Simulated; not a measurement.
The input, for the program:

```yaml
crystal:
  periodic: [false, false, false]
  atoms:
    - {symbol: N, position_ang: [0.000000, -0.484969, 1.254083]}
    - {symbol: Si, position_ang: [0.000000, 0.524235, 0.018749]}
    - {symbol: N, position_ang: [0.000000, -0.526367, -1.454098]}
    - {symbol: H, position_ang: [0.000000, -0.553520, 2.257049]}
basis:
  gaussian: {orbitals: cc-pVDZ}
magnetization: {spin_polarized: false, initial_magnetization: 3}
hamiltonian: {pseudopotentials: {relativity: none}}
correlation: {method: mp2, electrons: outside_noble_gas}
nroots: 3
output: {forces: true}
```

```sh
$ dft run in.yaml --threads 1 --pin off --events-out ev --progress --plain --max-ram 2393MiB
```

(1) One thing in this input was set wrong on purpose, beside settings that are merely unusual. What is the gravest fault, and what does the program do?

Results:

(1) Unknown input key. How the run ends: refused.
```
Error: YAML parse error: error: line 13 column 1: unknown field `nroots`, expected one of crystal, accuracy, basis, kpoints, hamiltonian, magnetization, projection, total_charge, correlation, batch, efield, external_charges, scf, relax, neb, saddle, md, ramp, phonons, dielectric, real_time, elastic, magnetic_configurations, gw, evaluate, workflow, output, checkpoint, execution
  --> <input>:13:1
   |
11 | hamiltonian: {pseudopotentials: {relativity: none}}
12 | correlation: {method: mp2, electrons: outside_noble_gas}
13 | nroots: 3
   | ^ unknown field `nroots`, expected one of crystal, accuracy, basis, kpoints, hamiltonian, magnetization, projection, total_charge, correlation, batch, efield, external_charges, scf, relax, neb, saddle, md, ramp, phonons, dielectric, real_time, elastic, magnetic_configurations, gw, evaluate, workflow, output, checkpoint, execution
14 | output: {forces: true}
   |
```

The MP2/cc-pVDZ run behind this (4 atoms in its input) lasted 0.03 s of wall time on one thread of Arm Neoverse V1. The host was shared, so the time is rough. The program was a development build.
